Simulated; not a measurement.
Input (B3LYP-D3(BJ)/def2-TZVP):

Input:
```yaml
crystal:
  periodic: [false, false, false]
  atoms:
    - {symbol: N, position_ang: [-1.09303641, 0.17727191, 0.06011701]}
    - {symbol: N, position_ang: [-0.03136834, -0.35345103, -0.11936386]}
    - {symbol: O, position_ang: [1.05188453, 0.18202929, 0.08555620]}
basis:
  gaussian:
    orbitals: def2-TZVP
hamiltonian:
  xc: b3lyp
  dispersion: d3bj
magnetization: {spin_polarized: true, initial_magnetization: 2}
relax: {f_tol: 0.002, max_steps: 150}
```

Output:

```
WARN dft: RAYON_NUM_THREADS=1 ignored (pool sized by the plan → 1); use --threads N
Functional definition: B3LYP
integrals: 0.01 GiB planned
461 factors; their error is unknown
mean field: 0.24 GiB planned
mean field evaluation 1: about -5022.4861 eV, gradient 2.0e1 eV
mean field evaluation 2: about -5020.9186 eV, gradient 2.8e1 eV
mean field evaluation 4: about -5023.9906 eV, gradient 3.1e0 eV
mean field evaluation 8: about -5024.0407 eV, gradient 2.0e-1 eV
mean field evaluation 16: about -5024.0409 eV, gradient 1.1e-4 eV
mean field -5024.04088425 eV, -184.6300970790 hartree, gradient 2.1e-5 eV, S^2 2.006302; 1 other end points of the search recorded, 0 dependent functions left out
the calculation of the forces begins
reference -5024.04104644 eV, -184.6301030393 hartree; 12, 10 occupied and 81, 83 virtual orbitals, 461 factors
relax step   1: F+E_penalty+E_count = -5024.08996124 eV  Δ(F+E_penalty+E_count) = +0.000e0 eV  max|allowed force component| = 1.542e0 eV/Å  Δτ_max = 0.0000 Å  (53 SCF iters, accepted)
these checks for a lower state are left out or cut short: starts, cluster_reference, orbital_swaps, neighbouring_geometries, increment
integrals: 0.01 GiB planned
461 factors; their error is unknown
mean field: 0.24 GiB planned
mean field evaluation 32: about -5024.0695 eV, gradient 3.1e-3 eV
mean field -5024.06950024 eV, -184.6311486972 hartree, gradient 1.5e-5 eV, S^2 2.006558; 0 other end points of the search recorded, 0 dependent functions left out
the calculation of the forces begins
reference -5024.06966320 eV, -184.6311546857 hartree; 12, 10 occupied and 81, 83 virtual orbitals, 461 factors
relax step   2: F+E_penalty+E_count = -5024.11853756 eV  Δ(F+E_penalty+E_count) = -2.858e-2 eV  max|allowed force component| = 6.434e-1 eV/Å  Δτ_max = 0.0124 Å  (44 SCF iters, accepted)
these checks for a lower state are left out or cut short: starts, cluster_reference, orbital_swaps, neighbouring_geometries, increment
integrals: 0.01 GiB planned
461 factors; their error is unknown
mean field: 0.24 GiB planned
mean field -5024.07795649 eV, -184.6314594586 hartree, gradient 1.6e-5 eV, S^2 2.006752; 0 other end points of the search recorded, 0 dependent functions left out
the calculation of the forces begins
reference -5024.07812003 eV, -184.6314654688 hartree; 12, 10 occupied and 81, 83 virtual orbitals, 461 factors
relax step   3: F+E_penalty+E_count = -5024.12697709 eV  Δ(F+E_penalty+E_count) = -8.440e-3 eV  max|allowed force component| = 4.334e-1 eV/Å  Δτ_max = 0.0080 Å  (44 SCF iters, accepted)
these checks for a lower state are left out or cut short: starts, cluster_reference, orbital_swaps, neighbouring_geometries, increment
integrals: 0.01 GiB planned
461 factors; their error is unknown
mean field: 0.24 GiB planned
mean field -5024.07680551 eV, -184.6314171609 hartree, gradient 1.6e-5 eV, S^2 2.006730; 0 other end points of the search recorded, 0 dependent functions left out
the calculation of the forces begins
reference -5024.07696905 eV, -184.6314231709 hartree; 12, 10 occupied and 81, 83 virtual orbitals, 461 factors
relax step   4: F+E_penalty+E_count = -5024.12587005 eV  Δ(F+E_penalty+E_count) = +1.107e-3 eV  max|allowed force component| = 4.680e-1 eV/Å  Δτ_max = 0.0143 Å  (43 SCF iters, rejected (line search))
these checks for a lower state are left out or cut short: starts, cluster_reference, orbital_swaps, neighbouring_geometries, increment
integrals: 0.01 GiB planned
461 factors; their error is unknown
mean field: 0.24 GiB planned
mean field -5024.08102388 eV, -184.6315721833 hartree, gradient 1.7e-5 eV, S^2 2.006843; 0 other end points of the search recorded, 0 dependent functions left out
the calculation of the forces begins
reference -5024.08118775 eV, -184.6315782053 hartree; 12, 10 occupied and 81, 83 virtual orbitals, 461 factors
relax step   5: F+E_penalty+E_count = -5024.13005205 eV  Δ(F+E_penalty+E_count) = -3.075e-3 eV  max|allowed force component| = 1.368e-1 eV/Å  Δτ_max = 0.0071 Å  (44 SCF iters, accepted)
these checks for a lower state are left out or cut short: starts, cluster_reference, orbital_swaps, neighbouring_geometries, increment
integrals: 0.01 GiB planned
461 factors; their error is unknown
mean field: 0.24 GiB planned
mean field evaluation 64: about -5024.0814 eV, gradient 3.3e-3 eV
mean field -5024.08135658 eV, -184.6315844097 hartree, gradient 1.6e-5 eV, S^2 2.006894; 0 other end points of the search recorded, 0 dependent functions left out
the calculation of the forces begins
reference -5024.08152060 eV, -184.6315904374 hartree; 12, 10 occupied and 81, 83 virtual orbitals, 461 factors
relax step   6: F+E_penalty+E_count = -5024.13038742 eV  Δ(F+E_penalty+E_count) = -3.354e-4 eV  max|allowed force component| = 8.490e-4 eV/Å  Δτ_max = 0.0033 Å  (44 SCF iters, accepted)
integrals: 0.01 GiB planned
461 factors; their error is unknown
mean field: 0.24 GiB planned
mean field evaluation 96: about -5023.9395 eV, gradient 1.0e0 eV
mean field -5024.08135658 eV, -184.6315844097 hartree, gradient 1.6e-5 eV, S^2 2.006894; 2 other end points of the search recorded, 0 dependent functions left out
the calculation of the forces begins
reference -5024.08152060 eV, -184.6315904374 hartree; 12, 10 occupied and 81, 83 virtual orbitals, 461 factors
Total energy: -5024.13055144 eV, -184.6333922875 hartree
Atom 0 at    -1.097582     0.182971     0.062120 Å, force    -0.000796     0.000163     0.000050 eV/Å
Atom 1 at    -0.046074    -0.372020    -0.126217 Å, force    -0.000053    -0.000352    -0.000128 eV/Å
Atom 2 at     1.071135     0.194899     0.090406 Å, force     0.000849     0.000190     0.000078 eV/Å
Dipole moment:     0.082256    -0.075318    -0.026228 e Å
```
